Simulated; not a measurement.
# CH5FSi: reaction (carbenoid-insertion), part 2 of 4

How high is the barrier for the reaction (carbenoid-insertion)? Relax the two ends, then run a nudged elastic band between them. Meant to form: Si1–H3, Si1–F4; to break: H3–F4. The start is a guess near the saddle point, from which both ends are pulled out.

UKS BLYP-D4/def2-mTZVP. The steps go on from the part before.

## (5) A restrained relaxation towards end B

Springs on the bonds that form and break draw the guess towards this end; the thresholds are loose.

File input.yaml:

```yaml
crystal:
  periodic: [false, false, false]
  atoms:
    - { symbol: Si, position_ang: [-0.8599, -0.011, -0.1632] }
    - { symbol: C, position_ang: [0.8572, -0.6888, 0.2908] }
    - { symbol: H, position_ang: [-1.2497, 0.8681, -1.3895] }
    - { symbol: F, position_ang: [-0.905, 1.964, -0.9826] }
    - { symbol: H, position_ang: [-1.4786, 0.3862, 1.1045] }
    - { symbol: H, position_ang: [1.5513, -0.5923, -0.5407] }
    - { symbol: H, position_ang: [0.79, -1.7479, 0.5327] }
    - { symbol: H, position_ang: [1.2948, -0.1781, 1.148] }
magnetization:
  spin_polarized: true
basis:
  gaussian: { orbitals: def2-mTZVP }
hamiltonian:
  xc: blyp
  dispersion: d4
relax:
  f_tol: 0.15
  max_steps: 25
  restrain:
    - { distance: [0, 2], at: 1.42, k: 30.0 }
    - { distance: [0, 3], at: 1.68, k: 30.0 }
    - { distance: [2, 3], at: 2.18, k: 30.0 }
```

The run is started by

```sh
$ dft run input.yaml --threads 2 --pin off --max-ram 3072MiB --backend cpu --events-out ev --progress --plain --runs-dir out
```

The log of the run:

```text
Warning: RAYON_NUM_THREADS=2 ignored (pool sized by the plan → 2); use --threads N
The last accepted step is kept in <dir> (removed where the run ends without a failure and the disk answers)
Engine: dft, aarch64-unknown-linux-gnu
Functional definition: BLYP
  parameter beta = 0.0042
  parameter a = 0.04918
  parameter b = 0.132
  parameter c = 0.2533
  parameter d = 0.349
  exchange = b88_x(beta = beta)
  correlation = lyp_c(a = a, b = b, c = c, d = d)
761 factors; their error is unknown
mean field evaluation 1: about -11700.3683 eV, gradient 5.2e1 eV
mean field evaluation 2: about -11654.9377 eV, gradient 1.2e2 eV
mean field evaluation 4: about -11711.2421 eV, gradient 8.9e0 eV
mean field evaluation 8: about -11711.6044 eV, gradient 2.7e-1 eV
mean field evaluation 16: about -11711.5703 eV, gradient 3.2e-4 eV
mean field -11711.57031025 eV, -430.3922705142 hartree, gradient 1.6e-5 eV, S^2 0.000000; 0 other end points of the search recorded, 0 dependent functions left out
the calculation of the forces begins
reference -11711.57063316 eV, -430.3922823811 hartree; 17, 17 occupied and 58, 58 virtual orbitals, 761 factors
relax step   1: F+E_penalty+E_count = -11711.81378004 eV  Δ(F+E_penalty+E_count) = +0.000e0 eV  max|allowed force component| = 1.071e0 eV/Å  E_restraint = 17.30313164 eV  max|allowed force component, restraints' pulls added| = 2.877e1 eV/Å  Δτ_max = 0.0000 Å  (32 SCF iters, accepted)
  distance Si 0 - H 2 = 1.5584 Å
  distance Si 0 - F 3 = 2.1387 Å
  distance H 2 - F 3 = 1.2188 Å
these checks for a lower state are left out or cut short: starts, cluster_reference, orbital_swaps, neighbouring_geometries, increment
761 factors; their error is unknown
mean field -11712.16728665 eV, -430.4142089922 hartree, gradient 1.8e-5 eV, S^2 0.000000; 0 other end points of the search recorded, 0 dependent functions left out
the calculation of the forces begins
reference -11712.16761142 eV, -430.4142209272 hartree; 17, 17 occupied and 58, 58 virtual orbitals, 761 factors
relax step   2: F+E_penalty+E_count = -11712.40260160 eV  Δ(F+E_penalty+E_count) = -5.888e-1 eV  max|allowed force component| = 1.839e0 eV/Å  E_restraint = 8.42592835 eV  max|allowed force component, restraints' pulls added| = 1.964e1 eV/Å  Δτ_max = 0.1949 Å  (35 SCF iters, accepted)
  distance Si 0 - H 2 = 1.4811 Å
  distance Si 0 - F 3 = 2.0224 Å
  distance H 2 - F 3 = 1.5161 Å
these checks for a lower state are left out or cut short: starts, cluster_reference, orbital_swaps, neighbouring_geometries, increment
761 factors; their error is unknown
mean field evaluation 32: about -11713.2174 eV, gradient 1.7e-4 eV
mean field -11713.21736276 eV, -430.4527985776 hartree, gradient 2.3e-5 eV, S^2 0.000000; 0 other end points of the search recorded, 0 dependent functions left out
the calculation of the forces begins
reference -11713.21769325 eV, -430.4528107227 hartree; 17, 17 occupied and 58, 58 virtual orbitals, 761 factors
relax step   3: F+E_penalty+E_count = -11713.45152329 eV  Δ(F+E_penalty+E_count) = -1.049e0 eV  max|allowed force component| = 3.128e0 eV/Å  E_restraint = 2.71792112 eV  max|allowed force component, restraints' pulls added| = 1.162e1 eV/Å  Δτ_max = 0.1949 Å  (35 SCF iters, accepted)
  distance Si 0 - H 2 = 1.4798 Å
  distance Si 0 - F 3 = 1.8901 Å
  distance H 2 - F 3 = 1.8147 Å
these checks for a lower state are left out or cut short: starts, cluster_reference, orbital_swaps, neighbouring_geometries, increment
761 factors; their error is unknown
mean field -11714.36038061 eV, -430.4948037089 hartree, gradient 2.1e-5 eV, S^2 0.000000; 0 other end points of the search recorded, 0 dependent functions left out
the calculation of the forces begins
reference -11714.36071215 eV, -430.4948158926 hartree; 17, 17 occupied and 58, 58 virtual orbitals, 761 factors
relax step   4: F+E_penalty+E_count = -11714.59779832 eV  Δ(F+E_penalty+E_count) = -1.146e0 eV  max|allowed force component| = 1.596e0 eV/Å  E_restraint = 0.26381257 eV  max|allowed force component, restraints' pulls added| = 3.601e0 eV/Å  Δτ_max = 0.1949 Å  (34 SCF iters, accepted)
  distance Si 0 - H 2 = 1.5211 Å
  distance Si 0 - F 3 = 1.6909 Å
  distance H 2 - F 3 = 2.0949 Å
these checks for a lower state are left out or cut short: starts, cluster_reference, orbital_swaps, neighbouring_geometries, increment
761 factors; their error is unknown
mean field -11714.94386930 eV, -430.5162465226 hartree, gradient 7.3e-6 eV, S^2 0.000000; 0 other end points of the search recorded, 0 dependent functions left out
the calculation of the forces begins
reference -11714.94419821 eV, -430.5162586098 hartree; 17, 17 occupied and 58, 58 virtual orbitals, 761 factors
relax step   5: F+E_penalty+E_count = -11715.18555135 eV  Δ(F+E_penalty+E_count) = -5.878e-1 eV  max|allowed force component| = 1.104e0 eV/Å  E_restraint = 0.08178913 eV  max|allowed force component, restraints' pulls added| = 2.235e0 eV/Å  Δτ_max = 0.1948 Å  (30 SCF iters, accepted)
  distance Si 0 - H 2 = 1.4838 Å
  distance Si 0 - F 3 = 1.6616 Å
  distance H 2 - F 3 = 2.2123 Å
these checks for a lower state are left out or cut short: starts, cluster_reference, orbital_swaps, neighbouring_geometries, increment
761 factors; their error is unknown
mean field -11715.02484093 eV, -430.5192221750 hartree, gradient 7.7e-6 eV, S^2 0.000000; 0 other end points of the search recorded, 0 dependent functions left out
the calculation of the forces begins
reference -11715.02516629 eV, -430.5192341320 hartree; 17, 17 occupied and 58, 58 virtual orbitals, 761 factors
relax step   6: F+E_penalty+E_count = -11715.26732920 eV  Δ(F+E_penalty+E_count) = -8.178e-2 eV  max|allowed force component| = 1.060e0 eV/Å  E_restraint = 0.03988900 eV  max|allowed force component, restraints' pulls added| = 4.339e-1 eV/Å  Δτ_max = 0.1997 Å  (28 SCF iters, accepted)
  distance Si 0 - H 2 = 1.4371 Å
  distance Si 0 - F 3 = 1.6566 Å
  distance H 2 - F 3 = 2.2226 Å
these checks for a lower state are left out or cut short: starts, cluster_reference, orbital_swaps, neighbouring_geometries, increment
761 factors; their error is unknown
mean field evaluation 64: about -11715.0489 eV, gradient 2.0e-5 eV
mean field -11715.04893125 eV, -430.5201074780 hartree, gradient 2.0e-5 eV, S^2 0.000000; 0 other end points of the search recorded, 0 dependent functions left out
the calculation of the forces begins
reference -11715.04925456 eV, -430.5201193596 hartree; 17, 17 occupied and 58, 58 virtual orbitals, 761 factors
relax step   7: F+E_penalty+E_count = -11715.29306149 eV  Δ(F+E_penalty+E_count) = -2.573e-2 eV  max|allowed force component| = 1.111e0 eV/Å  E_restraint = 0.04092249 eV  max|allowed force component, restraints' pulls added| = 1.558e-1 eV/Å  Δτ_max = 0.1486 Å  (27 SCF iters, accepted)
  distance Si 0 - H 2 = 1.4304 Å
  distance Si 0 - F 3 = 1.6504 Å
  distance H 2 - F 3 = 2.2218 Å
these checks for a lower state are left out or cut short: starts, cluster_reference, orbital_swaps, neighbouring_geometries, increment
761 factors; their error is unknown
mean field -11715.05532719 eV, -430.5203425246 hartree, gradient 2.0e-5 eV, S^2 0.000000; 0 other end points of the search recorded, 0 dependent functions left out
the calculation of the forces begins
reference -11715.05565157 eV, -430.5203544451 hartree; 17, 17 occupied and 58, 58 virtual orbitals, 761 factors
relax step   8: F+E_penalty+E_count = -11715.29974759 eV  Δ(F+E_penalty+E_count) = -6.686e-3 eV  max|allowed force component| = 1.112e0 eV/Å  E_restraint = 0.04394517 eV  max|allowed force component, restraints' pulls added| = 6.214e-2 eV/Å  Δτ_max = 0.0225 Å  (31 SCF iters, accepted)
  distance Si 0 - H 2 = 1.4311 Å
  distance Si 0 - F 3 = 1.6492 Å
  distance H 2 - F 3 = 2.2231 Å
761 factors; their error is unknown
mean field -11715.05532719 eV, -430.5203425246 hartree, gradient 2.3e-5 eV, S^2 0.000000; 1 other end points of the search recorded, 0 dependent functions left out
the calculation of the forces begins
reference -11715.05565157 eV, -430.5203544451 hartree; 17, 17 occupied and 58, 58 virtual orbitals, 761 factors
Total energy: -11715.30007196 eV, -430.5293367289 hartree
Atom 0 at    -0.758031     0.387550    -0.157168 Å, force     0.374905     0.945996     0.097463 eV/Å
Atom 1 at     0.821244    -0.552120     0.214597 Å, force    -0.027734    -0.035969     0.025916 eV/Å
Atom 2 at    -1.358185     0.156418    -1.435576 Å, force    -0.676613    -1.112360    -0.824469 eV/Å
Atom 3 at    -0.448547     1.966330    -0.519670 Å, force     0.341053     0.220462     0.705944 eV/Å
Atom 4 at    -1.704787     0.305242     0.989127 Å, force    -0.018080    -0.011302     0.001283 eV/Å
Atom 5 at     1.521034    -0.541337    -0.631017 Å, force    -0.020114     0.024255     0.003561 eV/Å
Atom 6 at     0.594629    -1.602076     0.452955 Å, force     0.029027    -0.006163     0.008563 eV/Å
Atom 7 at     1.332743    -0.119806     1.086751 Å, force    -0.002445    -0.024919    -0.018261 eV/Å
Dipole moment:     0.084013    -0.447241     0.148644 e Å
```

Wall time 14 s (2 threads of Arm Neoverse V1, shared host); peak memory 0.16 GiB.

The steps of the relaxation:

```tsv
step	energy from step 1 (eV)	largest force component (eV/Å)
1	0.0000	1.0712
2	-0.5888	1.8394
3	-1.6377	3.1276
4	-2.7840	1.5963
5	-3.3718	1.1037
6	-3.4535	1.0598
7	-3.4793	1.1107
8	-3.4860	1.1124
```

Step 1 is the start. Energies and forces in the table leave out the springs, which the log lists apart; the run stops on the force with the springs' pull added.

After: Bond lengths: Si1–C2 1.875 Å, Si1–H3 1.431 Å, Si1–F4 1.649 Å, Si1–H5 1.489 Å, C2–H6 1.098 Å, C2–H7 1.100 Å, C2–H8 1.100 Å. Angles: Si1–C2–H6 112.3°, Si1–C2–H7 110.3°, Si1–C2–H8 110.6°, H6–C2–H7 107.9°, H6–C2–H8 108.1°, H7–C2–H8 107.4°, C2–Si1–H3 116.7°, C2–Si1–F4 111.4°, C2–Si1–H5 110.8°, H3–Si1–F4 92.1°, H3–Si1–H5 114.3°, F4–Si1–H5 110.0°.

Pairs that crossed the distance rule for bonds on the way: came closer Si1–F4.

## (6) End point B

It starts where the restrained run ended.

File input.yaml:

```yaml
crystal:
  periodic: [false, false, false]
  atoms:
    - { symbol: Si, position_ang: [-0.758031, 0.38755, -0.157168] }
    - { symbol: C, position_ang: [0.821244, -0.55212, 0.214597] }
    - { symbol: H, position_ang: [-1.358185, 0.156418, -1.435576] }
    - { symbol: F, position_ang: [-0.448547, 1.96633, -0.51967] }
    - { symbol: H, position_ang: [-1.704787, 0.305242, 0.989127] }
    - { symbol: H, position_ang: [1.521034, -0.541337, -0.631017] }
    - { symbol: H, position_ang: [0.594629, -1.602076, 0.452955] }
    - { symbol: H, position_ang: [1.332743, -0.119806, 1.086751] }
magnetization:
  spin_polarized: true
basis:
  gaussian: { orbitals: def2-mTZVP }
hamiltonian:
  xc: blyp
  dispersion: d4
relax:
  f_tol: 0.03
  max_steps: 50
```

The run is started by

```sh
$ dft run input.yaml --threads 2 --pin off --max-ram 3072MiB --backend cpu --events-out ev --progress --plain --runs-dir out
```

The log of the run (excerpt; [...] marks lines left out):

```text
Warning: RAYON_NUM_THREADS=2 ignored (pool sized by the plan → 2); use --threads N
[...]
Functional definition: BLYP
[...]
761 factors; their error is unknown
[...]
mean field -11715.05529268 eV, -430.5203412562 hartree, gradient 2.6e-5 eV, S^2 0.000000; 0 other end points of the search recorded, 0 dependent functions left out
[...]
reference -11715.05561725 eV, -430.5203531841 hartree; 17, 17 occupied and 58, 58 virtual orbitals, 761 factors
[...]
Atom 3 at    -0.367534     2.009854    -0.407874 Å, force     0.001655     0.002091    -0.002091 eV/Å
Atom 4 at    -1.718009     0.371113     0.952506 Å, force    -0.000555     0.001184     0.002698 eV/Å
Atom 5 at     1.524635    -0.497075    -0.632276 Å, force     0.001447     0.001853     0.000740 eV/Å
Atom 6 at     0.578400    -1.591431     0.395417 Å, force    -0.000591    -0.002194    -0.002844 eV/Å
Atom 7 at     1.319920    -0.139369     1.094680 Å, force     0.000456    -0.002325     0.002086 eV/Å
Dipole moment:     0.065256    -0.377934     0.076110 e Å
```

Wall time 11 s (2 threads of Arm Neoverse V1, shared host); peak memory 0.15 GiB.

Relaxation path:

```tsv
step	energy from step 1 (eV)	largest force component (eV/Å)
1	0.0000	1.1123
2	-0.1885	0.5872
3x	-0.1506	0.8238
4	-0.2051	0.0336
5	-0.2060	0.0363
6	-0.2067	0.0037
```

Step 1 is the start. 1 step was tried and not accepted (marked x).

After: Bond lengths: Si1–C2 1.878 Å, Si1–H3 1.490 Å, Si1–F4 1.639 Å, Si1–H5 1.490 Å, C2–H6 1.098 Å, C2–H7 1.100 Å, C2–H8 1.098 Å. Angles: Si1–C2–H6 111.5°, Si1–C2–H7 110.6°, Si1–C2–H8 111.3°, H6–C2–H7 107.7°, H6–C2–H8 107.9°, H7–C2–H8 107.6°, C2–Si1–H3 111.5°, C2–Si1–F4 109.3°, C2–Si1–H5 111.4°, H3–Si1–F4 107.3°, H3–Si1–H5 109.8°, F4–Si1–H5 107.3°.

## (7) The band

crystal.atoms is end A as relaxed above, and neb.final_atoms is end B, turned to lie on A. With 5 inner images the band has 7 in all. The start path is listed, through a guess of the saddle.

File input.yaml:

```yaml
crystal:
  periodic: [false, false, false]
  atoms:
    - { symbol: Si, position_ang: [-0.647543, 0.206598, 0.207613] }
    - { symbol: C, position_ang: [0.947418, -0.813176, 0.423261] }
    - { symbol: H, position_ang: [-1.282298, 1.672077, -1.456448] }
    - { symbol: F, position_ang: [-1.501202, 2.284535, -2.171483] }
    - { symbol: H, position_ang: [-1.338185, -0.243384, 1.495777] }
    - { symbol: H, position_ang: [1.656869, -0.70084, -0.404289] }
    - { symbol: H, position_ang: [0.711338, -1.884027, 0.545194] }
    - { symbol: H, position_ang: [1.453702, -0.521582, 1.360377] }
magnetization:
  spin_polarized: true
basis:
  gaussian: { orbitals: def2-mTZVP }
hamiltonian:
  xc: blyp
  dispersion: d4
neb:
  order_check: false
  images: 5
  f_tol: 0.03
  max_iterations: 60
  final_atoms:
    - { symbol: Si, position_ang: [-0.75004993, 0.43826349, -0.16403322] }
    - { symbol: C, position_ang: [0.81324256, -0.53959152, 0.18962328] }
    - { symbol: H, position_ang: [-1.44673607, -0.06597564, -1.38075321] }
    - { symbol: F, position_ang: [-0.35671263, 2.0047227, -0.44135891] }
    - { symbol: H, position_ang: [-1.68190379, 0.41374922, 0.99828004] }
    - { symbol: H, position_ang: [1.49747773, -0.53011321, -0.66925747] }
    - { symbol: H, position_ang: [0.57199713, -1.58935804, 0.41269201] }
    - { symbol: H, position_ang: [1.352784, -0.13149601, 1.05480949] }
  initial_path:
    images:
      - { positions_ang: [[-0.647543, 0.206598, 0.207613], [0.947418, -0.813176, 0.423261], [-1.282298, 1.672077, -1.456448], [-1.501202, 2.284535, -2.171483], [-1.338185, -0.243384, 1.495777], [1.656869, -0.70084, -0.404289], [0.711338, -1.884027, 0.545194], [1.453702, -0.521582, 1.360377]] }
      - { positions_ang: [[-0.71836504, 0.13701314, 0.08408099], [0.91522889, -0.77486914, 0.37779684], [-1.2688539, 1.41039134, -1.43245755], [-1.29646957, 2.18218989, -1.77161397], [-1.38367591, -0.0309132, 1.36618578], [1.61977702, -0.66848802, -0.45096863], [0.7321897, -1.84200334, 0.53785128], [1.40026782, -0.41311967, 1.28912726]] }
      - { positions_ang: [[-0.78918709, 0.06742827, -0.03945103], [0.88303978, -0.73656228, 0.33233269], [-1.25540979, 1.14870569, -1.4084671], [-1.09173714, 2.07984478, -1.37174495], [-1.42916682, 0.18155761, 1.23659455], [1.58268504, -0.63613605, -0.49764826], [0.75304139, -1.79997969, 0.53050857], [1.34683363, -0.30465733, 1.21787753]] }
      - { positions_ang: [[-0.86000913, -0.00215659, -0.16298304], [0.85085066, -0.69825543, 0.28686853], [-1.24196569, 0.88702003, -1.38447666], [-0.88700471, 1.97749967, -0.97187592], [-1.47465773, 0.39402841, 1.10700333], [1.54559305, -0.60378407, -0.54432789], [0.77389309, -1.75795603, 0.52316585], [1.29339945, -0.196195, 1.14662779]] }
      - { positions_ang: [[-0.82335606, 0.1446501, -0.1633331], [0.83831463, -0.64536746, 0.25445345], [-1.31022248, 0.56935481, -1.38323551], [-0.71024069, 1.98657402, -0.79503692], [-1.54373975, 0.40060202, 1.07076223], [1.52955461, -0.57922712, -0.58597108], [0.70659444, -1.7017567, 0.48634124], [1.3131943, -0.17462867, 1.11602169]] }
      - { positions_ang: [[-0.78670299, 0.2914568, -0.16368316], [0.82577859, -0.59247949, 0.22203836], [-1.37847928, 0.25168958, -1.38199436], [-0.53347666, 1.99564836, -0.61819792], [-1.61282177, 0.40717562, 1.03452113], [1.51351617, -0.55467017, -0.62761428], [0.63929578, -1.64555737, 0.44951662], [1.33298915, -0.15306234, 1.08541559]] }
      - { positions_ang: [[-0.75004993, 0.43826349, -0.16403322], [0.81324256, -0.53959152, 0.18962328], [-1.44673607, -0.06597564, -1.38075321], [-0.35671263, 2.0047227, -0.44135891], [-1.68190379, 0.41374922, 0.99828004], [1.49747773, -0.53011321, -0.66925747], [0.57199713, -1.58935804, 0.41269201], [1.352784, -0.13149601, 1.05480949]] }
```

The run is started by

```sh
$ dft run input.yaml --threads 2 --pin off --max-ram 3072MiB --backend cpu --events-out ev --progress --plain --runs-dir out
```

The log of the run (excerpt; [...] marks lines left out):

```text
Warning: RAYON_NUM_THREADS=2 ignored (pool sized by the plan → 2); use --threads N
[...]
Functional definition: BLYP
[...]
761 factors; their error is unknown
[...]
mean field -11711.93742660 eV, -430.4057617912 hartree, gradient 3.0e-5 eV, S^2 0.000000; 1 other end points of the search recorded, 0 dependent functions left out
[...]
reference -11711.93776145 eV, -430.4057740968 hartree; 17, 17 occupied and 58, 58 virtual orbitals, 761 factors
761 factors; their error is unknown
[...]
Atom 4 at    -1.580809     0.080710     1.141750 Å, force    -0.000076    -0.000056     0.003908 eV/Å
Atom 5 at     1.467734    -0.783789    -0.642461 Å, force    -0.000930     0.001434    -0.000200 eV/Å
Atom 6 at     0.803771    -1.611001     0.785478 Å, force     0.001010     0.001594     0.000108 eV/Å
Atom 7 at     1.290836     0.084629     0.907639 Å, force     0.000606     0.000968    -0.001432 eV/Å
Dipole moment:     0.087897    -0.361598     0.073411 e Å
this run last wrote the band of iteration 21 to <dir>
```

Wall time 2.7 min (2 threads of Arm Neoverse V1, shared host); peak memory 0.17 GiB.

## (8) Images and barrier

The 5 inner images lie between the fixed ends 0 and 6. Energy is taken from image 0, and the path length is the program's own coordinate along the band.

```tsv
image	path (Å)	energy (eV)	Si1–H3 (Å)	Si1–F4 (Å)	H3–F4 (Å)	band force (eV/Å)
0	0.000	0.0000	2.31	3.27	0.97	-
1	0.866	0.0190	2.27	3.19	0.97	0.020
2	1.731	0.0730	2.19	2.83	0.97	0.015
3*	2.596	0.2345	1.73	2.13	1.14	0.007
4	3.235	-1.6701	1.50	1.75	1.76	0.011
5	3.874	-3.2314	1.48	1.64	2.37	0.012
6	4.514	-3.3452	1.49	1.64	2.52	-
```

The star marks the climbing image.

image, energy (eV) and a bar:
```
        0      0.000 ############################
        1      0.019 ############################
        2      0.073 #############################
        3      0.234 ##############################
        4     -1.670 ##############
        5     -3.231 #
        6     -3.345
```

How the highest energy settled:

```tsv
iteration	highest image above image 0 (eV)	largest band force (eV/Å)
1	0.7055	8.321
3	0.4054	0.675
5	0.2401	0.739
7	0.1743	0.546
9	0.1691	0.775
11	0.2022	0.637
13	0.2884	0.415
15	0.2408	0.151
17	0.2362	0.049
19	0.2350	0.087
21	0.2345	0.020
```

Positions of all images (Å):

```xyz
8
image=0 dE=0.0000
Si   -0.648    0.207    0.208
C     0.947   -0.813    0.423
H    -1.282    1.672   -1.456
F    -1.501    2.285   -2.171
H    -1.338   -0.243    1.496
H     1.657   -0.701   -0.404
H     0.711   -1.884    0.545
H     1.454   -0.522    1.360
8
image=1 dE=0.0190
Si   -0.818   -0.031    0.094
C     0.896   -0.807    0.377
H    -1.248    1.580   -1.440
F    -1.204    2.434   -1.895
H    -1.426   -0.373    1.454
H     1.501   -0.867   -0.536
H     0.865   -1.792    0.863
H     1.434   -0.143    1.082
8
image=2 dE=0.0730
Si   -0.954   -0.265   -0.088
C     0.852   -0.741    0.302
H    -1.254    1.401   -1.475
F    -0.864    2.280   -1.329
H    -1.457   -0.184    1.353
H     1.470   -0.870   -0.594
H     0.899   -1.664    0.902
H     1.309    0.043    0.929
8
image=3 dE=0.2345
Si   -0.940   -0.123   -0.213
C     0.827   -0.655    0.238
H    -1.209    1.101   -1.407
F    -0.660    1.906   -0.810
H    -1.581    0.081    1.142
H     1.468   -0.784   -0.642
H     0.804   -1.611    0.785
H     1.291    0.085    0.908
8
image=4 dE=-1.6701
Si   -0.838    0.215   -0.219
C     0.812   -0.642    0.209
H    -1.372    0.722   -1.521
F    -0.511    1.904   -0.549
H    -1.617    0.095    1.072
H     1.474   -0.789   -0.650
H     0.759   -1.590    0.770
H     1.294    0.085    0.888
8
image=5 dE=-3.2314
Si   -0.768    0.394   -0.202
C     0.809   -0.575    0.179
H    -1.436    0.242   -1.519
F    -0.384    1.985   -0.314
H    -1.687    0.185    0.959
H     1.457   -0.767   -0.683
H     0.639   -1.529    0.701
H     1.370    0.064    0.879
8
image=6 dE=-3.3452
Si   -0.750    0.438   -0.164
C     0.813   -0.540    0.190
H    -1.447   -0.066   -1.381
F    -0.357    2.005   -0.441
H    -1.682    0.414    0.998
H     1.497   -0.530   -0.669
H     0.572   -1.589    0.413
H     1.353   -0.131    1.055
```

(Part 2 of 4 ends here.)
